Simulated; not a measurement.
Isolated molecules relaxed with PBE0-D4/def2-TZVP; ΔE leaves out vibrations. CCSD(T)/CBS adds triple-zeta CCSD(T) − MP2 to the extrapolated MP2 energy (def2 sets, frozen cores). This one scheme is used for every species. DFT in def2-TZVPP. Each species was taken in one conformer, which may not be the lowest.

Consider the substitution at a C–C bond: `C=C(S)CF` + CH₃OH → `C=C(S)OC` + `CF`.

```csv
species,r2SCAN-D4 energy (Eh)
`C=C(S)CF`,-615.29435
CH₃OH,-115.70611
`C=C(S)OC`,-591.26244
`CF`,-139.73237
```

Task: Work out ΔE.

Result: ΔE = (-591.26244) + (-139.73237) − (-615.29435) − (-115.70611) = 0.00565 Eh = +3.5 kcal/mol. CCSD(T)/CBS gives +5.7 kcal/mol.

Largest T1 diagnostic among the species: 0.012.

From PBE to PBE0 (25 % exact exchange), in def2-TZVPP and without D4, ΔE moves by +0.8 kcal/mol.

Wall-clock times of runs on species here: CCSD(T)/def2-TZVPP single point (4 runs), 1.5 s to 1.9 min each. They ran on 2 to 4 threads of Arm Neoverse V1 or Arm Neoverse V2 (where recorded). Some shared hosts; development build.
